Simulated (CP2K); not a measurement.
# C2H3F2S− (SMILES FC(F)C[S-]): IPEA1-xTB

Aim: the vertical ionisation energy of C2H3F2S− at IPEA1-xTB, from 2 runs. 

Program for the calculation: CP2K 2026.2.

2 further runs of the same task are left out: 2 set aside as unsound or not needed.

**1. The system as given**

C2H3F2S−: 8 atoms, total charge -1, spin state singlet. SMILES: `FC(F)C[S-]`. Geometry: relaxed at GFN2-xTB. This is one conformer, not always the lowest.

Bond lengths: F1–C2 1.361 Å, C2–F3 1.386 Å, C2–C4 1.510 Å, C4–S5 1.804 Å, C2–H6 1.098 Å, C4–H7 1.097 Å, C4–H8 1.096 Å. Some angles: F1–C2–F3 103.5°, F1–C2–C4 113.2°, F3–C2–C4 112.5°, C2–C4–S5 109.5°, F1–C2–H6 107.9°, F3–C2–H6 107.0°, C4–C2–H6 112.1°, C2–C4–H7 107.8°, C2–C4–H8 109.6°, S5–C4–H7 109.7°.

**2. A single-point energy at IPEA1-xTB**

Contents of molecule.xyz:

```xyz
8

F     -0.437450    -0.166210     1.713680
C      0.371450     0.009600     0.633550
F      1.334850    -0.975700     0.786020
C     -0.361020    -0.097050    -0.682350
S     -0.927060     1.538900    -1.190980
H      0.879610     0.976610     0.746110
H      0.341330    -0.493790    -1.425820
H     -1.201720    -0.792360    -0.580220
```

Contents of job.inp:

```
&GLOBAL
  PROJECT job
  RUN_TYPE ENERGY
  PRINT_LEVEL MEDIUM
&END
&FORCE_EVAL
  METHOD QUICKSTEP
  &DFT
    CHARGE -1
    MULTIPLICITY 1
    &QS
      METHOD XTB
      EPS_DEFAULT 1.0E-10
      &XTB
        GFN_TYPE TBLITE
        &TBLITE
          METHOD IPEA1
        &END
        CHECK_ATOMIC_CHARGES F
      &END
    &END
    &POISSON
      PERIODIC NONE
      POISSON_SOLVER ANALYTIC
    &END
    &SCF
      SCF_GUESS ATOMIC
      EPS_SCF 1.0E-06
      MAX_SCF 150
      ADDED_MOS 4
      &DIAGONALIZATION
        ALGORITHM STANDARD
      &END
      &MIXING
        METHOD DIRECT_P_MIXING
        ALPHA 0.4
      &END
    &END
    &PRINT
      &MOMENTS
        PERIODIC F
        REFERENCE COM
        MAX_MOMENT 1
      &END
      &MO ON
        ENERGIES T
        OCCUPATION_NUMBERS T
        NDIGITS 6
        &EACH
          QS_SCF 0
        &END
        ADD_LAST NUMERIC
      &END
      &HIRSHFELD OFF
      &END
    &END
  &END
  &SUBSYS
    &CELL
      ABC [angstrom] 14.5 14.5 15.1
      PERIODIC NONE
    &END
    &TOPOLOGY
      COORD_FILE_NAME molecule.xyz
      COORD_FILE_FORMAT XYZ
      &CENTER_COORDINATES
      &END
    &END
  &END
&END
```

On the command line:

```sh
$ OMP_NUM_THREADS=1 cp2k.psmp -i job.inp > job.out 2>&1
```

What it wrote:

```text
CP2K| version string:                                       CP2K version 2026.2
 CP2K| Input file name                                                   job.inp

 GLOBAL| Basis set file name                                           BASIS_SET
 GLOBAL| Potential file name                                           POTENTIAL
 GLOBAL| Coordinate file name                                       molecule.xyz
 GLOBAL| Method name                                                        CP2K
 GLOBAL| Project name                                                        job
 GLOBAL| Run type                                                         ENERGY
 GLOBAL| FFT library                                                       FFTW3
 GLOBAL| Diagonalization library                                       ScaLAPACK
 GLOBAL| Global print level                                               MEDIUM
 GLOBAL| Total number of message passing processes                             1
 GLOBAL| Number of threads for this process                                    1
 GLOBAL| CPU model name                                 Intel(R) Xeon(R) 6975P-C

 CELL| Volume [angstrom^3]:                                          3174.775000
 CELL| Vector a [angstrom]:      14.500     0.000     0.000   |a| =    14.500000
 CELL| Vector b [angstrom]:       0.000    14.500     0.000   |b| =    14.500000
 CELL| Vector c [angstrom]:       0.000     0.000    15.100   |c| =    15.100000
 CELL| Angle (b,c), alpha [degree]:                                    90.000000
 CELL| Angle (a,c), beta  [degree]:                                    90.000000
 CELL| Angle (a,b), gamma [degree]:                                    90.000000
 CELL| Numerically orthorhombic:                                             YES
 CELL| Periodicity                                                          NONE

 GENERATE|  Preliminary Number of Bonds generated:                             0
 GENERATE|  Achieved consistency in connectivity generation.

                  #####   #####        #     #   #     #       #
                 #     # #     #      #    ##### #     #   # #####  ####
                 #     # #           #       #   ###   #       #   #    #
                 #     #  #####     #        #   #  #  #   #   #   ######
                 #   # #       #   #         #   #   # #   #   #   #
                 #    #  #     #  #          #   #  #  # # #   #    #   #
                  #### #  #####  #           #   ###   ##  #   #     ###

                                   IPEA1-xTB
                                 Version 0.0

 xTB| Parameter file                                             xTB1_parameters
 xTB| Basis expansion STO-NG                                                   6
 xTB| Basis expansion STO-NG for Hydrogen                                      4
 xTB| Repulsive pair potential accuracy                               0.1000E-09
 xTB| Repulsive enhancement factor                                      0.000000
 xTB| Halogen interaction potential                                            T
 xTB| Halogen interaction potential cutoff radius                         20.000
 xTB| Nonbonded interactions                                                   F
 xTB| vdW potential type:                                              DFTD3(BJ)
 xTB| D3 Dispersion: Parameter                                         dftd3.dat
 xTB| Huckel constants ks kp kd                        1.850     2.250     2.000
 xTB| Huckel constants ksp k2sh                                  2.080     2.850
 xTB| Mataga-Nishimoto exponent                                            2.000
 xTB| Repulsion potential exponent                                         1.500
 xTB| Coordination number scaling kcn(s) kcn(p) kc     0.006    -0.003    -0.005
 xTB| Electronegativity scaling                                           -0.007
 xTB| Halogen potential scaling kxr kx2                          1.300     0.440
 xTB| SCC mixer:                                                       AUTO
 xTB| tblite accuracy:                                                 1.000E+00
 xTB| tblite SCC mixer damping:                                            0.400
 xTB| tblite SCC mixer iterations:                                           250
 xTB| tblite SCC mixer memory:                                               250
 xTB| tblite SCC mixer solver:                                         GVD
 xTB| tblite SCC mixer omega0:                                         1.000E-02
 xTB| tblite SCC mixer min weight:                                     1.000E+00
 xTB| tblite SCC mixer max weight:                                     1.000E+05
 xTB| tblite SCC mixer weight factor:                                  1.000E-02

 ATOMIC KIND INFORMATION

  1. Atomic kind: F                                     Number of atoms:       2

     Orbital Basis Set                                                 F _STO-9G

       Number of orbital shell sets:                                           3
       Number of orbital shells:                                               3
       Number of primitive Cartesian functions:                               21
       Number of Cartesian basis functions:                                    5
       Number of spherical basis functions:                                    5
       Norm type:                                                              3

     AE Potential information for                                       Fluorine
       Gaussian exponent of the core charge distribution:               3.858025
       Electronic configuration (s p d ...):                       2   5   0   0

[... 102 lines left out ...]
 POISSON| Solver                                                        ANALYTIC
 POISSON| Periodicity                                                       NONE

 Extrapolation method: initial_guess

 Number of electrons:                                                         32
 Number of occupied orbitals:                                                 16
 Number of molecular orbitals:                                                35

 Number of orbital functions:                                                 35
 Number of independent orbital functions:                                     35

 SCF WAVEFUNCTION OPTIMIZATION

  Step     Update method      Time    Convergence         Total energy    Change
  ------------------------------------------------------------------------------
     1 TBLite/Diag 0.40E+00    0.0     2.64390353       -19.3864181752 -1.94E+01
     2 TBLite/Diag 0.40E+00    0.0     2.58181518       -19.3349494931  5.15E-02
     3 TBLite/Diag 0.40E+00    0.0     0.27400530       -20.9381049044 -1.60E+00
     4 TBLite/Diag 0.40E+00    0.0     0.12853134       -21.2260096850 -2.88E-01
     5 TBLite/Diag 0.40E+00    0.0     0.03382771       -21.2739720245 -4.80E-02
     6 TBLite/Diag 0.40E+00    0.0     0.02863620       -21.2619147449  1.21E-02
     7 TBLite/Diag 0.40E+00    0.0     0.11303441       -21.3280537880 -6.61E-02
     8 TBLite/Diag 0.40E+00    0.0     0.01682618       -21.3285202446 -4.66E-04
     9 TBLite/Diag 0.40E+00    0.0     0.00919534       -21.3287276190 -2.07E-04
    10 TBLite/Diag 0.40E+00    0.0     0.00111310       -21.3287583263 -3.07E-05
    11 TBLite/Diag 0.40E+00    0.0     0.00169810       -21.3287743932 -1.61E-05
    12 TBLite/Diag 0.40E+00    0.0     0.00010057       -21.3287744463 -5.31E-08
    13 TBLite/Diag 0.40E+00    0.0     0.00002665       -21.3287744503 -4.04E-09
    14 TBLite/Diag 0.40E+00    0.0     0.00001587       -21.3287744495  8.29E-10
    15 TBLite/Diag 0.40E+00    0.0     0.00001342       -21.3287744506 -1.12E-09
    16 TBLite/Diag 0.40E+00    0.0     0.00000014       -21.3287744506 -4.62E-14

  *** SCF run converged in    16 steps ***

  Core Hamiltonian energy:                                    -21.59307310835999
  Repulsive potential energy:                                   0.11771092177121
  Electrostatic energy:                                         0.14881981870705
  Self-consistent dispersion energy:                            0.00000000000000
  Non-self consistent dispersion energy:                       -0.00223208275619
  Correction for halogen bonding:                               0.00000000000000
  Electronic entropic energy:                                  -0.00000000000000
  Fermi energy:                                                -0.12249301543650

  Total energy:                                               -21.32877445063791
  Total energy (extrapolated to T->0):                        -21.32877445063791

 MULLIKEN POPULATION ANALYSIS

  # Atom   Element   Kind        Atomic population                    Net charge
       1     F          1                 7.216697                     -0.216697
       3     F          1                 7.243301                     -0.243301
       2     C          2                 3.788250                      0.211750
[... 4 lines of this table left out ...]
       8     H          4                 0.987710                      0.012290
 # Total charge                          32.000000                     -1.000000

 TB_DIPOLE| Dipole type                                             non-periodic
 TB_DIPOLE| Ref. Point [Bohr]      13.33084195      13.67993895      14.14033483
 TB_DIPOLE| Moment [a.u.]           1.02123167      -1.35668136       1.25642659
 TB_DIPOLE| Moment [Debye]          2.59571175      -3.44833974       3.19351754
 TB_DIPOLE| Derivative [a.u.]       0.00000000       0.00000000       0.00000000

 MO| EIGENVALUES AND OCCUPATION NUMBERS
 MO|
 MO|  Index      Eigenvalue [a.u.]        Eigenvalue [eV]             Occupation
 MO|      1              -0.927303             -25.233197               2.000000
 MO|      2              -0.862786             -23.477595               2.000000
 MO|      3              -0.691802             -18.824902               2.000000
[... 31 lines of this table left out ...]
 MO|     35              35.627569             969.475460               0.000000
 MO| Sum:                                                              32.000000
 MO| E(Fermi):           -0.122493 a.u.         -3.333204 eV
 MO| Band gap:            0.105628 a.u.          2.874277 eV

 ENERGY| Total FORCE_EVAL ( QS ) energy [hartree]            -21.328774450637908

 MEMORY| Estimated peak process memory [MiB]                                 192

 -------------------------------------------------------------------------------
 ----                             MULTIGRID INFO                            ----
 -------------------------------------------------------------------------------
 total grid count     :          4830              cutoff [a.u.]            1.00

 -------------------------------------------------------------------------------
 -                                                                             -
 -                                T I M I N G                                  -
 -                                                                             -
 -------------------------------------------------------------------------------
 SUBROUTINE                       CALLS  ASD         SELF TIME        TOTAL TIME
                                MAXIMUM       AVERAGE  MAXIMUM  AVERAGE  MAXIMUM
 CP2K                                 1  1.0    0.005    0.005    0.056    0.056
 qs_energies                          1  2.0    0.000    0.000    0.040    0.040
 scf_env_do_scf                       1  3.0    0.000    0.000    0.035    0.035
 scf_env_do_scf_inner_loop           16  4.0    0.002    0.002    0.035    0.035
 qs_scf_new_mos                      16  5.0    0.000    0.000    0.031    0.031
 calculate_dm_sparse                 17  6.0    0.000    0.000    0.015    0.015
 cp_dbcsr_plus_fm_fm_t               17  7.0    0.000    0.000    0.015    0.015
 dbcsr_multiply_generic              17  8.0    0.001    0.001    0.011    0.011
 qs_init_subsys                       1  2.0    0.002    0.002    0.008    0.008
 eigensolver                         17  6.0    0.001    0.001    0.007    0.007
 copy_dbcsr_to_fm                    33  6.4    0.000    0.000    0.007    0.007
 dbcsr_complete_redistribute         67  8.2    0.003    0.003    0.007    0.007
 make_m2s                            34  9.0    0.000    0.000    0.006    0.006
 cp_fm_syevd                         17  7.0    0.000    0.000    0.005    0.005
 qs_diis_b_step                      15  6.0    0.000    0.000    0.005    0.005
 -------------------------------------------------------------------------------

 -------------------------------------------------------------------------------
```

It took 1.1 s on 1 thread of Intel Xeon 6975P-C (Granite Rapids), shared host; peak memory 0.19 GiB.

[end of part 1 of 2]
